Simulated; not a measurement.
1T (CdI2-type) TiSe₂ (undistorted form, which takes a superstructure on cooling), treated with r²SCAN-D4 (PAW).

From the output:

```
Relaxation: its limit of steps is 80 (relax.max_steps)
Crystal: 3 atoms, lattice volume = 68.306 Å³
Basis set: ecut = 560 eV, 2027 PW (Γ), exchange–correlation on 90×90×144 points (27 copies of the dense FFT grid, shifted against one another)
Bands: 27, of which v1, the nominal top of the filled ones, is band 22 counted from 1 (21 counted from 0)
Symmetry: 12 space group operations
Space group: P-3m1 (ITA 164), of the structure as read, at distance tolerance 4.1e-5 Å
k-points: 330 of 3240
Functional: x = r2scan, c = r2scan; τ floored in thin density (d = 2e-4 eV/Å³)
SCF iter   1: F=—  HF=-13464.948822 eV  |F-HF|=—  |Δ(HF+E_count)|=         —  Δρ=2.68e-2  dr2=9.99e-1  dr2_τ=3.88e-2
SCF iter   2: F=—  HF=-13464.877977 eV  |F-HF|=—  |Δ(HF+E_count)|=   7.08e-2  Δρ=1.12e-2  dr2=8.35e-2  dr2_τ=2.67e-2
  ...
SCF 1 converged in 8 iterations: F = -13464.875242 eV  dr2 = 2.51e-9
Crystal: 3 atoms, lattice volume = 68.306 Å³
Basis set: ecut = 560 eV, 2029 PW (Γ), exchange–correlation on 90×90×144 points (27 copies of the dense FFT grid, shifted against one another)
Initial density: handed on by an earlier stage of this run
SCF 2 converged in 8 iterations: F = -13464.876154 eV  dr2 = 1.77e-7
Crystal: 3 atoms, lattice volume = 68.306 Å³
SCF 3 converged in 5 iterations: F = -13464.880184 eV  dr2 = 2.88e-7
Crystal: 3 atoms, lattice volume = 68.306 Å³
SCF 4 converged in 6 iterations: F = -13464.880193 eV  dr2 = 5.35e-11
Crystal: 3 atoms, lattice volume = 68.306 Å³
Basis set: ecut = 560 eV, 2029 PW (Γ), exchange–correlation on 90×90×150 points (27 copies of the dense FFT grid, shifted against one another)
SCF iter   5: F=—  HF=-13464.880200 eV  |F-HF|=—  |Δ(HF+E_count)|=   1.79e-9  Δρ=2.75e-7  dr2=4.30e-11  dr2_τ=5.58e-12
SCF iter   6: F=-13464.880200 eV  HF=-13464.880200 eV  |F-HF|=7.28e-12  |Δ(HF+E_count)|=  1.16e-10  Δρ=4.00e-8  dr2=7.37e-13  dr2_τ=7.39e-14
SCF 5 converged in 6 iterations: F = -13464.880200 eV  dr2 = 7.37e-13
SCF converged after 6 iterations
Free energy (F): -13464.880200 eV
Internal energy: -13464.876429 eV  (E = F + TS)
E sigma→0 (E₀):  -13464.878315 eV
Fermi energy:    8.820415 eV
--- Forces (eV/Å), atoms counted from 1 ---
  atom   1  Ti     0.00000000     0.00000000     0.00000000
  atom   2  Se     0.00000000    -0.00000000    -0.00000744
  atom   3  Se    -0.00000000     0.00000000     0.00000744
--- Stress (GPa, compression-positive) ---
       -0.476526       0.000000       0.000000
        0.000000      -0.476526       0.000000
        0.000000       0.000000      -0.467515
  P = ⅓ Tr σ = -0.4735 GPa (-4.735 kbar)
```

Question: Write an input file that could have produced this run (the log leaves some choices open).

Answer: This is not unique; one that fits is 
Input:
```yaml
crystal:
  lattice:
    - [1.7858051091, -3.0931051814, 0.0]
    - [1.7858051091, 3.0931051814, 0.0]
    - [0.0, 0.0, 6.1829786741]
  atoms:
    - { symbol: Ti, position: [0.0, 0.0, 0.0] }
    - { symbol: Se, position: [0.3333333333, 0.6666666667, 0.2472813568] }
    - { symbol: Se, position: [0.6666666667, 0.3333333333, 0.7527186432] }
basis:
  ecutwfc: 560
  ecutrho_ratio: 4
  xc_grid: 3
kpoints:
  mp_grid: { grid: [18, 18, 10] }
hamiltonian:
  xc: r2scan
  dispersion: d4
  pseudopotentials: { kind: paw }
scf:
  occupations: { method: fermi_dirac, width: 0.05 }
output:
  forces: true
  stress: true
  eigenvalues: true
relax:
  f_tol: 0.004
  escape_saddle: false
  max_steps: 80
  cell: { stress_tol: 0.02, fix: [volume] }
```

The cell is one volume of an energy–volume scan, off the minimum.

The PAW data were made under PBE.

It cost roughly 6 core-minutes of CPU time.
